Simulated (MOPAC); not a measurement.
# C2H6O (SMILES COC): PM6-ORG

Aim: the vertical ionisation energy of C2H6O at PM6-ORG, from 2 runs. 

The results are computed with MOPAC 23.2.5.

**1. The system as given**

The species is C2H6O (9 atoms), meant as a singlet with charge 0. As SMILES, `COC`. The shape was relaxed beforehand at PM6-ORG.

Bond lengths: C1–O2 1.423 Å, O2–C3 1.423 Å, C1–H4 1.103 Å, C1–H5 1.103 Å, C1–H6 1.103 Å, C3–H7 1.103 Å, C3–H8 1.103 Å, C3–H9 1.103 Å. Some angles: C1–O2–C3 114.0°, O2–C1–H4 112.0°, O2–C1–H5 104.4°, O2–C1–H6 112.0°, O2–C3–H7 112.0°, O2–C3–H8 104.4°, O2–C3–H9 112.0°, H4–C1–H5 109.4°, H4–C1–H6 109.4°, H5–C1–H6 109.5°.

**2. The harmonic vibrations at PM6-ORG**

File c2h6o.mop:

```
thermo(200,600,200) force pm6-org threads=1 aux(precision=6)


C     -0.444192 +1     0.900284 +1    -0.651426 +1
O      0.544004 +1    -0.120790 +1    -0.580775 +1
C      0.478794 +1    -0.907986 +1     0.602512 +1
H     -1.467296 +1     0.487339 +1    -0.648252 +1
H     -0.253514 +1     1.399376 +1    -1.616342 +1
H     -0.341547 +1     1.632360 +1     0.167714 +1
H     -0.479694 +1    -1.447780 +1     0.687932 +1
H      1.300893 +1    -1.635102 +1     0.493143 +1
H      0.641789 +1    -0.303548 +1     1.511112 +1
```

Launch:

```console
$ mopac c2h6o.mop
```

c2h6o.out:

```text
MOPAC v23.2.5
PM6-ORG CALCULATION RESULTS
[...]
           Empirical Formula: C2 H6 O  =     9 atoms
      MOLECULAR POINT GROUP   :   C2v
[...]
 DIPOLE           X         Y         Z       TOTAL
 POINT-CHG.    -1.033     1.591     0.000     1.897
 HYBRID         0.039    -0.059     0.000     0.071
 SUM           -0.995     1.532     0.000     1.826
          GRADIENT NORM =   0.08328
[...]
          ZERO POINT ENERGY      44.382 KCAL/MOL
[...]
 FREQUENCY           121.23         C 1 -- H 5         +17.2% (301.7%)      0.0%
[...]
 FREQUENCY           163.73         C 1 -- H 5         +14.5% (203.9%)      0.0%
[...]
 FREQUENCY          2817.12         C 1 -- H 6         +24.4% ( 49.9%)     96.7%
[...]
 FREQUENCY          2817.39         C 3 -- H 9         +24.4% ( 49.9%)     96.6%
[...]
 FREQUENCY          2824.02         C 1 -- H 5         +33.5% ( 58.6%)     99.7%
[...]
 FREQUENCY          2826.40         C 3 -- H 8         +33.5% ( 58.5%)     99.7%
[...]
   TEMP. (K)   PARTITION FUNCTION   H.O.F.    ENTHALPY  HEAT CAPACITY ENTROPY
                                   KCAL/MOL   CAL/MOLE    CAL/K/MOL  CAL/K/MOL
 298.00  VIB.     0.4999D+01                  1171.0171     8.2584     7.1276
         ROT.     0.7539D+04                   888.2803     2.9808    20.7222
         INT.     0.3769D+05                  2059.2974    11.2392    27.8498
         TRA.     0.3023D+27                  1480.4672     4.9680    37.4055
         TOT.                      -47.294    3539.7646    16.2072    65.2554
 200.00  VIB.     0.2616D+01                   529.7697     5.0855     4.5602
         ROT.     0.4145D+04                   596.1613     2.9808    19.5335
[...]
           FORCE CONSTANT IN CARTESIAN COORDINATES (Millidynes/A)
    ATOM   CHEMICAL       X               Y               Z
   NUMBER   SYMBOL  FORCE CONSTANT  FORCE CONSTANT  FORCE CONSTANT
      1       C        7.521909        7.807753        7.184127
      2       O        7.054266        6.007443        0.918165
      3       C        7.696854        7.632808        7.184127
      4       H        1.405612        1.127137        2.837708
      5       H        1.024618        3.865718        0.431306
      6       H        1.405473        1.126602        2.838383
      7       H        0.712667        1.820125        2.837664
      8       H        4.183690        0.706646        0.431306
      9       H        0.712591        1.819440        2.838426
[...]
 * JOB ENDED NORMALLY *
[...]
```

Wall time 0.12 s (1 thread of AMD EPYC 7R43 (Zen 3), shared host).

**3. The doublet cation: the energy at PM6-ORG**

File mol.mop:

```
PM6-ORG DISP DOUBLET 1SCF CHARGE=1 UHF AUX(PRECISION=9) THREADS=1
C2H6O, PM6-ORG

C -0.444192 1 0.900284 1 -0.651426 1
O 0.544004 1 -0.120790 1 -0.580775 1
C 0.478794 1 -0.907986 1 0.602512 1
H -1.467296 1 0.487339 1 -0.648252 1
H -0.253514 1 1.399376 1 -1.616342 1
H -0.341547 1 1.632360 1 0.167714 1
H -0.479694 1 -1.447780 1 0.687932 1
H 1.300893 1 -1.635102 1 0.493143 1
H 0.641789 1 -0.303548 1 1.511112 1
```

Launch:

```console
$ mopac mol.mop
```

mol.out, shortened:

```text
MOPAC v23.2.5
PM6-ORG CALCULATION RESULTS
[...]
           Empirical Formula: C2 H6 O  =     9 atoms
      MOLECULAR POINT GROUP   :   C2v
[...]
     SCF FIELD WAS ACHIEVED
[...]
                              SUM =        187.33893 KCAL/MOL = FINAL HEAT OF FORMATION
          TOTAL ENERGY            =       -614.95985 EV
          ELECTRONIC ENERGY       =      -1806.62530 EV
          CORE-CORE REPULSION     =       1191.66545 EV
          COSMO AREA              =         88.50 SQUARE ANGSTROMS
          COSMO VOLUME            =         70.52 CUBIC ANGSTROMS
          IONIZATION POTENTIAL    =         19.899132 EV
          ALPHA SOMO LUMO (EV)    =        -19.986 -6.456
          BETA  SOMO LUMO (EV)    =        -19.899 -9.699
          NO. OF ALPHA ELECTRONS  =         10
          NO. OF BETA  ELECTRONS  =          9
          MOLECULAR WEIGHT        =         46.0688         POINT GROUP:  C2v
[...]
              NET ATOMIC CHARGES AND DIPOLE CONTRIBUTIONS
  ATOM NO.   TYPE          CHARGE      No. of ELECS.   s-Pop       p-Pop
    1          C           0.026229        3.9738     1.02323     2.95054
    2          O           0.115600        5.8844     1.91089     3.97351
    3          C           0.026232        3.9738     1.02325     2.95052
    4          H           0.140928        0.8591     0.85907
    5          H           0.133694        0.8663     0.86631
    6          H           0.141346        0.8587     0.85865
    7          H           0.141161        0.8588     0.85884
    8          H           0.133688        0.8663     0.86631
    9          H           0.141122        0.8589     0.85888
 DIPOLE           X         Y         Z       TOTAL
 POINT-CHG.    -1.024     0.229     1.083     1.508
 HYBRID         0.112    -0.025    -0.119     0.166
 SUM           -0.912     0.203     0.964     1.343
[...]
                    (S**2)  =    0.759103
[...]
 * JOB ENDED NORMALLY *
[...]
```

Wall time 0.04 s (1 thread of AMD EPYC 7R43 (Zen 3), shared host).

**4. Summary of results**

At PM6-ORG:

| quantity | value |
| --- | --- |
| run 2, PM6-ORG: heat of formation | -47.3 kcal/mol |
| run 2, PM6-ORG: lowest harmonic wavenumber | 121 cm⁻¹ |
| run 2, PM6-ORG: highest harmonic wavenumber | 2826 cm⁻¹ |
| run 2, PM6-ORG: zero-point energy | 185.7 kJ/mol |
| doublet cation: total energy | -22.59936 Eh |
| doublet cation: HOMO energy (over α and β) | -19.90 eV |
| doublet cation: LUMO energy (over α and β) | -9.70 eV |
| doublet cation: dispersion energy | -48.52 kJ/mol |
| doublet cation: heat of formation | 187.3 kcal/mol |
| doublet cation: ⟨S²⟩ | 0.759 |
| vertical ionisation energy (to the doublet cation) | 10.175 eV |

What this shows: Removing an electron at fixed nuclei costs 10.17 eV (235 kcal/mol). All 21 modes (run 2, PM6-ORG) are real, so the shape is a minimum at this level.
